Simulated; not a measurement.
## Relaxing BBr

The calculation used DFT PBE, scalar-relativistic, plane waves, PAW. Cutoff 420 eV, Γ-centred k mesh, Gaussian smearing, no spin polarisation in the final step.

The start is a random cell of BBr with space group P3 (No. 143), drawn with lower limits on the distances.

```
CELL_PARAMETERS angstrom
4.94113 0.00000 0.00000
-2.47057 4.27915 0.00000
0.00000 0.00000 5.12899
ATOMIC_POSITIONS crystal
B 0.16667 0.50000 0.25000
B 0.50000 0.66667 0.25000
B 0.33333 0.83333 0.25000
Br 0.33368 0.00035 0.66667
Br 0.99965 0.33333 0.66667
Br 0.66667 0.66632 0.66667
```

Cell and atoms relax at zero pressure; the relaxation can't lower the symmetry of the start. After a coarse first stage the cell is made exact in the group found at 0.06 Å.

The zero of energy is the elements' standard structures at the same level; no fitted shifts are applied.

(1) What does it relax into?

(2) What are its volume, energy, density and gap?

## Answers

(1) It ends in P-62m (No. 189). Conventional cell: a = 7.515 Å, c = 3.247 Å. Around B lie 2 B at 1.68 Å and 2 Br at 2.10 Å; around Br lie 2 B at 2.10 Å.

```cif
data_structure
_symmetry_space_group_name_H-M 'P-62m'
_symmetry_Int_Tables_number 189
_cell_length_a 7.5151
_cell_length_b 7.5151
_cell_length_c 3.2467
_cell_angle_alpha 90.000
_cell_angle_beta 90.000
_cell_angle_gamma 120.000
_cell_volume 158.80
loop_
_atom_site_label
_atom_site_type_symbol
_atom_site_symmetry_multiplicity
_atom_site_Wyckoff_symbol
_atom_site_fract_x
_atom_site_fract_y
_atom_site_fract_z
_atom_site_occupancy
B1 B 3 f 0.87102 0.87102 0.00000 1
Br1 Br 3 g 0.00000 0.30565 0.50000 1
```

(2) The volume per atom is 26.5 Å³. The density is 2.8 g/cm³. The energy over the elements is 0.264 eV/atom. The gap on the 6×6×8 mesh is 1.17 eV.

The final run used a 6×6×8 mesh on its 6-atom cell and 0.02 eV smearing. Weakly bound directions are ill-defined at this level, which has no dispersion term. Symmetry constrained the relaxation, so the result can be a saddle point.

Cost: 3 runs of about 6 core-minutes in all, on Intel Xeon Platinum 8259CL (Skylake/Cascade Lake) (shared hosts).